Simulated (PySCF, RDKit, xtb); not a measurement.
# BH2SF: a search for the lowest isomer, part 2 of 3

Given the formula BH2SF and nothing else, which arrangement of the atoms is the most stable in the gas at 298.15 K, and what are its properties?

xtb, the unnamed code and PySCF; isolated molecules. Earlier steps stand in the parts before.

### 6 Third filter: density-functional geometries

3 candidates are relaxed at PBE0-D3(BJ)/def2-SVP (chosen among the lowest in one piece). The first, c097:

File run.py:

```python
from pyscf import gto, dft
from pyscf.geomopt.geometric_solver import kernel as optimise

system = gto.M(
    atom='''
B    0.501210   0.353050  -0.723336
F    0.782372  -0.915531  -0.497926
S    0.490399   1.496463   0.629118
H    0.259521   0.699155  -1.812451
H    0.813188   0.627852   1.582175
''',
    spin=0,
    charge=0,
    max_memory=3720,
    verbose=3,
    basis='def2-svp',
)

mf = dft.RKS(system)
mf.xc = 'pbe0'
mf = mf.density_fit(auxbasis='def2-universal-jkfit')
mf.grids.level = 3
mf.disp = 'd3bj'
mf.conv_tol = 1e-09
mf.max_cycle = 100
converged, mol_eq = optimise(mf, maxsteps=120, convergence_set='GAU')
print('converged:', converged)
print(mol_eq.tostring())

mf.reset(mol_eq)
system = mol_eq
mf.kernel()
if not mf.converged:
    mf = mf.newton().run(mf.mo_coeff, mf.mo_occ)
energy = mf.e_tot
print('E = %.10f Eh' % energy)
```

Run with:

```
$ OMP_NUM_THREADS=2 python run.py
```

The log of the run:

```text
#|     Arguments passed to driver run_optimizer():      |#
convergence_set           GAU
maxiter                   120
----------------------------------------------------------
Custom engine selected.
Bonds will be generated from interatomic distances less than 1.20 times sum of covalent radii
15 internal coordinates being used (instead of 15 Cartesians)
Internal coordinate system (atoms numbered from 1):
Distance 1-2
Distance 1-3
Distance 1-4
Distance 3-5
Angle 2-1-4
Angle 3-1-4
Angle 1-3-5
Out-of-Plane 1-2-3-4
Dihedral 2-1-3-5
Dihedral 4-1-3-5
Translation-X 1-5
Translation-Y 1-5
Translation-Z 1-5
Rotation-A 1-5
Rotation-B 1-5
Rotation-C 1-5
> ===== Optimization Info: ====
> Job type: Energy minimization
> Maximum number of optimization cycles: 120
> Initial / maximum trust radius (Angstrom): 0.100 / 0.300
> Convergence Criteria:
> Will converge when all 5 criteria are reached:
>  |Delta-E| < 1.00e-06
>  RMS-Grad  < 3.00e-04
>  Max-Grad  < 4.50e-04
>  RMS-Disp  < 1.20e-03
>  Max-Disp  < 1.80e-03
> === End Optimization Info ===

Geometry optimization cycle 1
Cartesian coordinates (Angstrom)
 Atom        New coordinates             dX        dY        dZ
   B   0.501210   0.353050  -0.723336    0.000000  0.000000  0.000000
   F   0.782372  -0.915531  -0.497926    0.000000  0.000000  0.000000
   S   0.490399   1.496463   0.629118   -0.000000  0.000000  0.000000
   H   0.259521   0.699155  -1.812451    0.000000  0.000000  0.000000
   H   0.813188   0.627852   1.582175    0.000000  0.000000  0.000000

WARN: Mole.unit (angstrom) is changed to Bohr

converged SCF energy = -523.673206974907
--------------- DFRKS_Scanner gradients ---------------
         x                y                z
0 B    -0.0034763161     0.0097667463    -0.0120912595
1 F    -0.0015355404     0.0077860691     0.0004502183
2 S     0.0039132447    -0.0188340363     0.0021457858
3 H     0.0041581966    -0.0077956329     0.0172886584
4 H    -0.0030018807     0.0090015792    -0.0079437762
----------------------------------------------
cycle 1: E = -523.673206975  dE = -523.673  norm(grad) = 0.0349514
Step    0 : Gradient = 1.563e-02/1.942e-02 (rms/max) Energy = -523.6732069749
Hessian Eigenvalues: 2.30000e-02 3.07126e-02 5.00000e-02 ... 2.72985e-01 2.85361e-01 6.22383e-01

Geometry optimization cycle 2
Cartesian coordinates (Angstrom)
 Atom        New coordinates             dX        dY        dZ
   B   0.505577   0.327317  -0.698819    0.004367 -0.025733  0.024517
   F   0.783581  -0.959319  -0.544372    0.001209 -0.043788 -0.046446
   S   0.485544   1.527412   0.630367   -0.004855  0.030949  0.001249
   H   0.256927   0.715038  -1.813081   -0.002594  0.015883 -0.000630
   H   0.812007   0.654524   1.611443   -0.001181  0.026672  0.029268
converged SCF energy = -523.67413030041
--------------- DFRKS_Scanner gradients ---------------
         x                y                z
0 B     0.0004236530     0.0010846231     0.0079394313
1 F    -0.0000364224    -0.0032275462    -0.0059805475
2 S    -0.0009729739     0.0047140740    -0.0013494017
3 H     0.0006020329    -0.0016857440     0.0001530562
4 H     0.0000290777    -0.0007951715    -0.0008577690
----------------------------------------------
cycle 2: E = -523.6741303  dE = -0.000923326  norm(grad) = 0.011839
Step    1 : Displace = 4.037e-02/6.607e-02 (rms/max) Trust = 1.000e-01 (=) Grad = 5.295e-03/8.024e-03 (rms/max) E (change) = -523.6741303004 (-9.233e-04) Quality = 0.578
Hessian Eigenvalues: 2.29998e-02 3.07530e-02 4.99781e-02 ... 2.81964e-01 3.78809e-01 6.34046e-01

Geometry optimization cycle 3
Cartesian coordinates (Angstrom)
 Atom        New coordinates             dX        dY        dZ
   B   0.500489   0.340483  -0.723550   -0.005088  0.013166 -0.024730
   F   0.787098  -0.929843  -0.473361    0.003517  0.029476  0.071011
   S   0.488540   1.514347   0.636002    0.002996 -0.013065  0.005635
   H   0.247581   0.718256  -1.855180   -0.009347  0.003218 -0.042099
   H   0.817174   0.619634   1.607927    0.005167 -0.034891 -0.003516
converged SCF energy = -523.674265241685
--------------- DFRKS_Scanner gradients ---------------
         x                y                z
0 B    -0.0001041364    -0.0002082646    -0.0007239152
1 F     0.0009219755    -0.0010588640     0.0041486807
2 S    -0.0003698138     0.0009388253    -0.0012286434
3 H    -0.0014903974     0.0027514791    -0.0061181251
4 H     0.0011096073    -0.0025597229     0.0038117207
----------------------------------------------
cycle 3: E = -523.674265242  dE = -0.000134941  norm(grad) = 0.00958252
Step    2 : Displace = 4.485e-02/7.523e-02 (rms/max) Trust = 1.000e-01 (=) Grad = 4.285e-03/6.872e-03 (rms/max) E (change) = -523.6742652417 (-1.349e-04) Quality = 0.190
Hessian Eigenvalues: 2.29999e-02 3.07152e-02 4.99601e-02 ... 2.79712e-01 4.79427e-01 6.24841e-01

Geometry optimization cycle 4
Cartesian coordinates (Angstrom)
 Atom        New coordinates             dX        dY        dZ
   B   0.503719   0.336502  -0.713571    0.003230 -0.003981  0.009979
   F   0.783791  -0.939778  -0.500660   -0.003307 -0.009935 -0.027299
   S   0.486973   1.517792   0.633426   -0.001567  0.003445 -0.002576
   H   0.251381   0.715951  -1.829862    0.003801 -0.002305  0.025318
   H   0.813459   0.635424   1.604608   -0.003715  0.015790 -0.003319
converged SCF energy = -523.674576648234
--------------- DFRKS_Scanner gradients ---------------
         x                y                z
0 B     0.0001704670     0.0007391456     0.0001939133
1 F     0.0000198916    -0.0004265463    -0.0001445602
2 S    -0.0000276648    -0.0002822984    -0.0000214610
3 H    -0.0000735312    -0.0001655005    -0.0000455318
4 H    -0.0000290376     0.0000940055    -0.0001543504
----------------------------------------------
cycle 4: E = -523.674576648  dE = -0.000311407  norm(grad) = 0.000982612
Step    3 : Displace = 1.966e-02/2.977e-02 (rms/max) Trust = 2.242e-02 (-) Grad = 4.394e-04/7.829e-04 (rms/max) E (change) = -523.6745766482 (-3.114e-04) Quality = 1.003
Hessian Eigenvalues: 2.29998e-02 3.07812e-02 4.99168e-02 ... 2.80125e-01 4.83369e-01 6.25383e-01

Geometry optimization cycle 5
Cartesian coordinates (Angstrom)
 Atom        New coordinates             dX        dY        dZ
   B   0.500739   0.335768  -0.711636   -0.002980 -0.000734  0.001934
   F   0.783475  -0.939288  -0.496944   -0.000316  0.000491  0.003716
   S   0.486896   1.519082   0.634131   -0.000076  0.001290  0.000705
   H   0.251961   0.715728  -1.828572    0.000580 -0.000223  0.001290
   H   0.813077   0.636850   1.605978   -0.000383  0.001426  0.001370
converged SCF energy = -523.674576764164
--------------- DFRKS_Scanner gradients ---------------
         x                y                z
0 B    -0.0003902914     0.0002081129     0.0000899864
1 F     0.0002098250    -0.0001377638    -0.0000859629
2 S     0.0000935790    -0.0000727794    -0.0000647386
3 H     0.0001418983    -0.0000161897    -0.0000624962
4 H     0.0000099288    -0.0000265303    -0.0000501085
----------------------------------------------
cycle 5: E = -523.674576764  dE = -1.1593e-07  norm(grad) = 0.000565679
Step    4 : Displace = 1.363e-03/2.466e-03 (rms/max) Trust = 3.171e-02 (+) Grad = 2.530e-04/4.514e-04 (rms/max) E (change) = -523.6745767642 (-1.159e-07) Quality = 0.063
Hessian Eigenvalues: 2.29652e-02 2.78919e-02 4.99952e-02 ... 2.76373e-01 4.81208e-01 5.92242e-01

Geometry optimization cycle 6
Cartesian coordinates (Angstrom)
 Atom        New coordinates             dX        dY        dZ
   B   0.500742   0.335611  -0.709156    0.000003 -0.000157  0.002481
   F   0.781489  -0.939041  -0.491620   -0.001987  0.000247  0.005324
   S   0.486056   1.520890   0.635449   -0.000841  0.001808  0.001317
   H   0.250739   0.714831  -1.826145   -0.001223 -0.000897  0.002427
   H   0.812001   0.639445   1.608493   -0.001075  0.002596  0.002515
converged SCF energy = -523.674577207557
--------------- DFRKS_Scanner gradients ---------------
         x                y                z
0 B    -0.0000642889    -0.0001899699    -0.0001282205
1 F     0.0000700365     0.0000910318     0.0000085966
2 S    -0.0000168790     0.0001021055    -0.0000518897
3 H     0.0000211675     0.0000756645    -0.0000468957
4 H     0.0000511875    -0.0001342778     0.0000486383
----------------------------------------------
cycle 6: E = -523.674577208  dE = -4.43393e-07  norm(grad) = 0.000338703
Step    5 : Displace = 7.023e-04/1.156e-03 (rms/max) Trust = 6.816e-04 (-) Grad = 1.515e-04/2.380e-04 (rms/max) E (change) = -523.6745772076 (-4.434e-07) Quality = 0.307
Hessian Eigenvalues: 2.29652e-02 2.78919e-02 4.99952e-02 ... 2.76373e-01 4.81208e-01 5.92242e-01
Converged! =D

converged: True
B           0.50074219        0.33561143       -0.70915567
F           0.78148862       -0.93904056       -0.49161986
S           0.48605558        1.52088984        0.63544859
H           0.25073882        0.71483076       -1.82614470
H           0.81200122        0.63944526        1.60849332
converged SCF energy = -523.674577207526
E = -523.6745772075 Eh
```

Wall time 13 s (2 threads of Intel Xeon Platinum 8259CL at 2.50GHz (Skylake/Cascade Lake), shared host); peak memory 0.58 GiB.

Energy change by step (eV): 0.0000, -0.0251, -0.0288, -0.0373, -0.0373, -0.0373.

After the run. Bond lengths: B1–F2 1.323 Å, B1–S3 1.793 Å, B1–H4 1.206 Å, S3–H5 1.353 Å. Angles: F2–B1–S3 121.0°, F2–B1–H4 119.9°, S3–B1–H4 119.0°, B1–S3–H5 96.1°.

### 7 The relaxed candidates

| label | spin | r2SCAN-D4/def2-SVP (kcal/mol) | PBE0-D3(BJ)/def2-SVP, relaxed (kcal/mol) | time |
| --- | --- | --- | --- | --- |
| c097 | singlet | 0.0 | 0.0 | 13 s |
| c587 | singlet | 0.3 | 0.4 | 12 s |
| c672a | singlet | 68.4 | 68.0 | 15 s |

c097: Bond lengths: B1–F2 1.323 Å, B1–S3 1.793 Å, B1–H4 1.206 Å, S3–H5 1.353 Å. Angles: F2–B1–S3 121.0°, F2–B1–H4 119.9°, S3–B1–H4 119.0°, B1–S3–H5 96.1°.

c587: Bond lengths: B1–F2 1.322 Å, B1–S3 1.796 Å, S3–H4 1.349 Å, B1–H5 1.206 Å. Angles: F2–B1–S3 117.9°, F2–B1–H5 119.3°, S3–B1–H5 122.7°, B1–S3–H4 95.0°.

c672a: Bond lengths: B1–S3 1.733 Å, F2–S3 1.636 Å, B1–H4 1.200 Å, B1–H5 1.206 Å. Angles: B1–S3–F2 105.3°, S3–B1–H4 123.2°, S3–B1–H5 111.1°, H4–B1–H5 125.7°.

### 8 Harmonic analysis of the finalists

The lowest few go on as finalists. In this search the thermal terms come from GFN2-xTB at its own nearest minimum. The first, c097:

File start.xyz:

```xyz
5
c097
B      0.500742     0.335611    -0.709156
F      0.781489    -0.939041    -0.491620
S      0.486056     1.520890     0.635449
H      0.250739     0.714831    -1.826145
H      0.812001     0.639445     1.608493
```

Run with:

```
$ xtb start.xyz --gfn 2 --ohess tight
```

The log of the run, cut to the lines that bear on the results:

```text
[...]
         ::                     SUMMARY                     ::
         :::::::::::::::::::::::::::::::::::::::::::::::::::::
         :: total energy             -10.299653085515 Eh    ::
         :: gradient norm              0.000295316323 Eh/a0 ::
         :: HOMO-LUMO gap              4.522731323371 eV    ::
         ::.................................................::
         :: SCC energy               -10.348445595300 Eh    ::
         :: -> isotropic ES            0.041162686184 Eh    ::
         :: -> anisotropic ES         -0.000303490991 Eh    ::
         :: -> anisotropic XC         -0.001607314862 Eh    ::
         :: -> dispersion             -0.001684467773 Eh    ::
         :: repulsion energy           0.048792509785 Eh    ::
         :: add. restraining           0.000000000000 Eh    ::
         :: total charge              -0.000000000000 e     ::
         :::::::::::::::::::::::::::::::::::::::::::::::::::::
[...]
          | TOTAL ENERGY              -10.299653085515 Eh   |
          | TOTAL ENTHALPY            -10.271165847646 Eh   |
          | TOTAL FREE ENERGY         -10.301706144908 Eh   |
          | GRADIENT NORM               0.000295324110 Eh/α |
[...]
```

### 9 Thermal terms of the finalists

As xtb prints them, at 298.15 K, with its own treatment of low modes:

| label | SMILES | spin | lowest mode (cm⁻¹) | zero-point (kcal/mol) | G − E (kcal/mol) |
| --- | --- | --- | --- | --- | --- |
| c097 | FBS | singlet | 336 | 14.9 | -1.3 |
| c587 | FBS | singlet | 335 | 14.9 | -1.3 |
| c672a | BSF | singlet | 270 | 14.7 | -1.5 |

### 10 The final energy

Each finalist gets a single point at CCSD(T)/def2-TZVP.

c097, CCSD(T)/def2-TZVP:

File input.py:

```python
# FBS
from pyscf import gto, scf, cc

molecule = gto.M(
    atom=[
    ('B', (0.500742, 0.335611, -0.709156)),
    ('F', (0.781489, -0.939041, -0.491620)),
    ('S', (0.486056, 1.520890, 0.635449)),
    ('H', (0.250739, 0.714831, -1.826145)),
    ('H', (0.812001, 0.639445, 1.608493)),
],
    verbose=3,
    max_memory=3720,
    basis='def2-tzvp',
    spin=0,
)

calc0 = scf.RHF(molecule)
calc0.conv_tol = 1e-09
calc0.max_cycle = 100
calc0.kernel()
if not calc0.converged:
    calc0 = calc0.newton().run(calc0.mo_coeff, calc0.mo_occ)

mycc = cc.CCSD(calc0, frozen=7)
mycc.kernel()
e_t = mycc.ccsd_t()
energy = mycc.e_tot + e_t
print('E(%s) = %.9f' % ('CCSD(T)', energy))
```

Run with:

```
$ OMP_NUM_THREADS=2 python input.py
```

The log of the run:

```text
converged SCF energy = -522.967590966276
E(CCSD) = -523.5129532823937  E_corr = -0.545362316117199
CCSD(T) correction = -0.0197984130363128
E(CCSD(T)) = -523.532751695
```

Run time: 21 s. Hardware: 2 threads of Intel Xeon Platinum 8259CL at 2.50GHz (Skylake/Cascade Lake), shared host; peak memory 0.83 GiB.

### 11 c587 at CCSD(T)/def2-TZVP

File input.py:

```python
# FBS
from pyscf import gto, cc

mol = gto.Mole()
mol.atom = [
    ('B', (0.412614, -0.201601, -0.920136)),
    ('F', (0.913737, -1.081872, -1.769058)),
    ('S', (-0.649188, -0.810043, 0.394582)),
    ('H', (-0.878126, 0.405675, 0.932720)),
    ('H', (0.678534, 0.967166, -1.055587)),
]
mol.spin = 0
mol.verbose = 3
mol.basis = 'def2-tzvp'
mol.charge = 0
mol.max_memory = 3720
mol.build()

mf = mol.RHF()
mf.max_cycle = 100
mf.conv_tol = 1e-09
mf.kernel()
if not mf.converged:
    mf = mf.newton().run(mf.mo_coeff, mf.mo_occ)

mycc = cc.CCSD(mf, frozen=7)
mycc.kernel()
e_t = mycc.ccsd_t()
etot = mycc.e_tot + e_t
print('E(%s) = %.9f' % ('CCSD(T)', etot))
```

Run with:

```
$ OMP_NUM_THREADS=2 python input.py
```

The log of the run:

```text
converged SCF energy = -522.967494328756
E(CCSD) = -523.5127375031915  E_corr = -0.5452431744357986
CCSD(T) correction = -0.0197714500206803
E(CCSD(T)) = -523.532508953
```

Run time: 21 s. Hardware: 2 threads of Intel Xeon Platinum 8259CL at 2.50GHz (Skylake/Cascade Lake), shared host; peak memory 0.85 GiB.

### 12 The ranking

Energies in kcal/mol from c097; G adds the thermal terms to the CCSD(T)/def2-TZVP energy. The columns left of the relaxed level are at the tight-binding geometries.

| label | SMILES | spin | GFN2-xTB | HF/STO-3G | r2SCAN-D4/def2-SVP | PBE0-D3(BJ)/def2-SVP | HF/def2-TZVP | MP2/def2-TZVP | CCSD(T)/def2-TZVP | G | share at equilibrium | T1 |
| --- | --- | --- | --- | --- | --- | --- | --- | --- | --- | --- | --- | --- |
| c097 | FBS | singlet | 0.0 | 0.0 | 0.0 | 0.0 | 0.0 | 0.0 | 0.0 | 0.0 | 55.2 % | 0.014 |
| c587 | FBS | singlet | 1.4 | 0.4 | 0.3 | 0.4 | 0.1 | 0.1 | 0.2 | 0.1 | 44.8 % | 0.014 |
| c672a | BSF | singlet | 38.4 | 61.2 | 68.4 | 68.0 | 65.6 | 64.9 | 62.3 | 62.1 | < 0.1 % | 0.018 |

Lowest found: c097, `FBS`, a singlet. Bond lengths: B1–F2 1.323 Å, B1–S3 1.793 Å, B1–H4 1.206 Å, S3–H5 1.353 Å. Angles: F2–B1–S3 121.0°, F2–B1–H4 119.9°, S3–B1–H4 119.0°, B1–S3–H5 96.1°.

```xyz
5

B     0.5007    0.3356   -0.7092
F     0.7815   -0.9390   -0.4916
S     0.4861    1.5209    0.6354
H     0.2507    0.7148   -1.8261
H     0.8120    0.6394    1.6085
```

[end of part 2 of 3]
